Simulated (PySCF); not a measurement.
Core-level binding energies of `FC(F)(Cl)CCl`

Compound: C2H2Cl2F2.
Structure used (PBE0-D3(BJ)/def2-SVP), in Å, numbered top down from 1:
```
atom  x, y, z in Å
F1    -0.9293    1.4869    0.2580
C2    -0.6506    0.1772    0.2809
F3    -0.7291   -0.2327    1.5453
Cl4   -1.8704   -0.6801   -0.6788
C5     0.7512   -0.0101   -0.2678
Cl6    1.2804   -1.6912   -0.2270
H7     0.7795    0.3570   -1.3012
H8     1.4276    0.5927    0.3549
```

Computed with delta-SCF UKS SCAN, pcX-2 on the ionised atom, pcseg-1 elsewhere, spin-free X2C (PySCF 2.14.0). These are vertical core ionisation energies against the vacuum level, from separate self-consistent calculations with and without the core hole.

Problem. What binding energy does each computed site have?

Solution. 
| atom(s) | bonded to | level | binding energy (eV) | 2p1/2 (eV) | above the level's lowest (eV) | count |
| --- | --- | --- | --- | --- | --- | --- |
| F1/F3 | C | F 1s | 694.25 | – | 0.00 | 2 |
| C2 | 2 F, Cl and C | C 1s | 297.72 | – | +4.24 | 1 |
| Cl4 | C | Cl 2p3/2 | 206.96 | 208.62 | +0.10 | 1 |
| Cl4 | C | Cl 1s | 2829.55 | – | +0.07 | 1 |
| C5 | Cl, C and 2 H | C 1s | 293.48 | – | 0.00 | 1 |
| Cl6 | C | Cl 2p3/2 | 206.86 | 208.52 | 0.00 | 1 |
| Cl6 | C | Cl 1s | 2829.48 | – | 0.00 | 1 |

Lowest listed C 1s: C5, bonded to Cl, C and 2 H. Highest, 4.24 eV above it: C2, bonded to 2 F, Cl and C. Summing the Pauling electronegativity differences to the bonded atoms, each weighted by its formal bond order, gives -0.09 for the lowest site and +3.47 for the highest.

The 2 Cl 1s values lie within 0.07 eV of each other; Gaussian lines of 0.5 eV full width would blend them into one maximum.

The 2 Cl 2p3/2 values lie within 0.10 eV of each other.

Problem. Which effective nuclear charge Zeff reproduces each element's mean 1s value in the hydrogen-like formula E = 13.606 eV × Zeff²?

Solution. C (Z = 6): mean 295.6 eV, Zeff = 4.66, Z − Zeff = 1.34; F (Z = 9): mean 694.3 eV, Zeff = 7.14, Z − Zeff = 1.86; Cl (Z = 17): mean 2829.5 eV, Zeff = 14.42, Z − Zeff = 2.58. Means run over the listed sites, weighted by atom count.

Problem. What is the longest wavelength that can ionise Cl 2p3/2 of Cl4 vertically?

Solution. λ = hc/E = 12398.42 eV Å / 206.96 eV = 59.907 Å.

Topologically equivalent atoms share the value of their first member; where this conformer doesn't relate them by symmetry, their own values could differ. Spin–orbit coupling isn't in the SCF: each 2p doublet comes from a relaxed spin-free hole plus a matrix of the shell (mean-field spin–orbit coupling and the ground-state 2p splitting), with 2p3/2 averaged over its two sublevels. 2p1/2 minus 2p3/2 (ligand field included): Cl 1.65 eV. One conformer (not necessarily the lowest) at the PBE0-D3(BJ)/def2-SVP geometry, without solvent, vibrations or thermal averaging.

On one thread of an Arm Neoverse V2, shared host with 192 logical CPUs at a one-minute load of 67, this took 25 s of wall time and 0.54 GiB of memory at its peak.
